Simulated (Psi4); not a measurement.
**N2H3 (SMILES [NH]N): UHF/cc-pCVQZ (density fitting, sweep point 7)**

Aim: the vertical doublet–quartet gap of N2H3 at UHF/cc-pCVQZ (density fitting, sweep point 7), from 2 runs. Input form: a Python script.

The calculation is run with Psi4 1.11.

8 further runs of the same task are left out: 8 that didn't finish.

### 1 The system as given

The species is N2H3 (5 atoms), meant as a doublet with charge 0. As SMILES, `[NH]N`. Geometry: relaxed at GFN2-xTB. This is one conformer, not always the lowest.

Bond lengths: N1–N2 1.335 Å, N1–H3 1.020 Å, N2–H4 1.011 Å, N2–H5 1.017 Å. Angles: N1–N2–H4 112.8°, N1–N2–H5 121.7°, N2–N1–H3 109.8°, H4–N2–H5 116.1°.

### 2 The energy at UHF/cc-pCVQZ (density fitting, sweep point 7)

Input file run.py:

```python
import psi4

psi4.set_memory(1600000000)
psi4.set_num_threads(1)
psi4.core.set_output_file('psi4.out', False)

molecule = psi4.geometry("""
0 2
N     -0.174970    -0.805480     0.447260
N     -0.126270     0.251970    -0.365880
H      0.751750    -0.989150     0.831090
H     -1.043070     0.577800    -0.638700
H      0.592550     0.964850    -0.273770
units angstrom
symmetry c1
""")

psi4.set_options({
    'basis': 'cc-pCVQZ',
    'reference': 'uhf',
    'puream': True,
    'scf_type': 'df',
    'maxiter': 150,
})

E, wfn = psi4.energy('hf', molecule=molecule, return_wfn=True)
print(f'hf energy: {E:.10f} Eh')
for k, v in sorted(psi4.core.scalar_variables().items()):
    print(f'{k:45s} {v:18.10f}')
```

On the command line:

```bash
python run.py
```

psi4.out:

```text
[...]
  Running in c1 symmetry.
[...]
  Nuclear repulsion =   36.700927742292535
[...]
  Multiplicity = 2
[...]
  Nalpha       = 9
  Nbeta        = 8
[...]
    Number of basis functions: 258
[...]
   @DF-UHF iter   1:  -110.54869492542880   -6.14645e-01   1.41866e-03 ADIIS/DIIS
[...]
   @DF-UHF iter  10:  -110.62955149471843   -6.10322e-07   8.79010e-07 DIIS
[...]
   @S^2 Observed:                7.661624350E-01
[...]
    Orbital Energies [Eh]
    ---------------------
    Alpha Occupied:
       1A    -15.596145     2A    -15.583774     3A     -1.309385
       4A     -1.004302     5A     -0.733459     6A     -0.647234
       7A     -0.597225     8A     -0.466713     9A     -0.354967
    Alpha Virtual:
      10A      0.113050    11A      0.141570    12A      0.172604
      13A      0.348476    14A      0.380557    15A      0.446847
      16A      0.456270    17A      0.476387    18A      0.483692
      19A      0.504304    20A      0.513094    21A      0.550656
      22A      0.571659    23A      0.602355    24A      0.645273
      25A      0.705505    26A      0.727138    27A      0.767631
[...]
  @DF-UHF Final Energy:  -110.62955149471843
   => Energetics <=
    Nuclear Repulsion Energy =             36.7009277422925351
    One-Electron Energy =                -222.8034881600285644
    Two-Electron Energy =                  75.4730089230175878
    Total Energy =                       -110.6295514947184273
  UHF NO Occupations:
  HONO-2 :    7  A 1.9972730
  HONO-1 :    8  A 1.9957456
[...]
 Multipole Moments:
 ------------------------------------------------------------------------------------
     Multipole            Electronic (a.u.)      Nuclear  (a.u.)        Total (a.u.)
 ------------------------------------------------------------------------------------
 L = 1.  Multiply by 2.5417464519 to convert [e a0] to [Debye]
 Dipole X            :         -0.1699944            0.6373496            0.4673552
 Dipole Y            :         -0.3892636            1.1710979            0.7818343
 Dipole Z            :          0.1278711           -0.1721823           -0.0443112
 Magnitude           :                                                    0.9119481
[...]
```

On the terminal:

```text
hf energy: -110.6295514947 Eh
CURRENT ENERGY                                   -110.6295514947
CURRENT REFERENCE ENERGY                         -110.6295514947
DD SOLVATION ENERGY                                 0.0000000000
HF KINETIC ENERGY                                 110.5334188665
HF POTENTIAL ENERGY                              -221.1629703612
HF TOTAL ENERGY                                  -110.6295514947
HF VIRIAL RATIO                                     2.0008697155
NUCLEAR REPULSION ENERGY                           36.7009277423
ONE-ELECTRON ENERGY                              -222.8034881600
PCM POLARIZATION ENERGY                             0.0000000000
PE ENERGY                                           0.0000000000
SCF ITERATION ENERGY                             -110.6295514947
SCF ITERATIONS                                     10.0000000000
SCF TOTAL ENERGY                                 -110.6295514947
TWO-ELECTRON ENERGY                                75.4730089230
```

Wall time 2.5 s (1 thread of Intel Xeon 6975P-C (Granite Rapids), shared host); peak memory 0.33 GiB.

### 3 The quartet at the same level

Input file run.py:

```python
import psi4

psi4.set_memory(1600000000)
psi4.set_num_threads(1)
psi4.set_output_file('run.log', False)

mol = psi4.geometry("""
0 4
N     -0.174970    -0.805480     0.447260
N     -0.126270     0.251970    -0.365880
H      0.751750    -0.989150     0.831090
H     -1.043070     0.577800    -0.638700
H      0.592550     0.964850    -0.273770
units angstrom
symmetry c1
""")

psi4.set_options({
    'basis': 'cc-pCVQZ',
    'reference': 'uhf',
    'puream': True,
    'scf_type': 'df',
    'maxiter': 150,
})

e_tot = psi4.energy("scf")
print(f'scf energy: {e_tot:.10f} Eh')
```

On the command line:

```bash
python run.py
```

run.log:

```text
[...]
  Running in c1 symmetry.
[...]
  Nuclear repulsion =   36.700927742292535
[...]
  Multiplicity = 4
[...]
  Nalpha       = 10
  Nbeta        = 7
[...]
    Number of basis functions: 258
[...]
   @DF-UHF iter   1:  -110.32430759010245   -3.90258e-01   1.14978e-03 DIIS/ADIIS
[...]
   @DF-UHF iter  32:  -110.39642182211806   -3.47063e-07   6.25591e-07 DIIS
[...]
   @S^2 Observed:                3.774379287E+00
[...]
    Orbital Energies [Eh]
    ---------------------
    Alpha Occupied:
       1A    -15.775501     2A    -15.688540     3A     -1.449583
       4A     -1.140848     5A     -0.864686     6A     -0.782231
       7A     -0.732785     8A     -0.676728     9A     -0.483489
      10A     -0.117423
    Alpha Virtual:
      11A      0.082834    12A      0.129783    13A      0.276624
      14A      0.318058    15A      0.370983    16A      0.385535
      17A      0.408691    18A      0.426252    19A      0.439029
      20A      0.447984    21A      0.496528    22A      0.512260
      23A      0.526914    24A      0.570005    25A      0.654477
[...]
  @DF-UHF Final Energy:  -110.39642182211806
   => Energetics <=
    Nuclear Repulsion Energy =             36.7009277422925351
    One-Electron Energy =                -220.7764448334854706
    Two-Electron Energy =                  73.6790952690748639
    Total Energy =                       -110.3964218221180573
  UHF NO Occupations:
  HONO-2 :    8  A 1.0000000
  HONO-1 :    9  A 1.0000000
[...]
 Multipole Moments:
 ------------------------------------------------------------------------------------
     Multipole            Electronic (a.u.)      Nuclear  (a.u.)        Total (a.u.)
 ------------------------------------------------------------------------------------
 L = 1.  Multiply by 2.5417464519 to convert [e a0] to [Debye]
 Dipole X            :         -2.2083186            0.6373496           -1.5709690
 Dipole Y            :         -0.9001824            1.1710979            0.2709155
 Dipole Z            :         -0.4079200           -0.1721823           -0.5801023
 Magnitude           :                                                    1.6964249
[...]
```

Standard output:

```text
scf energy: -110.3964218221 Eh
```

Wall time 3.9 s (1 thread of Intel Xeon 6975P-C (Granite Rapids), shared host); peak memory 0.34 GiB.

### 4 What came out

Level: UHF/cc-pCVQZ (density fitting, sweep point 7).

| quantity | value |
| --- | --- |
| doublet: total energy | -110.62955 Eh |
| doublet: dipole moment | 2.32 D |
| doublet: HOMO energy (highest over α and β) | -9.66 eV |
| doublet: LUMO energy (lowest over α and β) | 3.08 eV |
| doublet: ⟨S²⟩ | 0.766 |
| quartet: total energy | -110.39642 Eh |
| quartet: dipole moment | 4.31 D |
| quartet: HOMO energy (highest over α and β) | -3.20 eV |
| quartet: LUMO energy (lowest over α and β) | -0.98 eV |
| quartet: ⟨S²⟩ | 3.774 |
| vertical energy of the quartet above the doublet | 6.344 eV |

What this shows: At this shape the quartet lies 6.34 eV (146 kcal/mol) above the doublet.
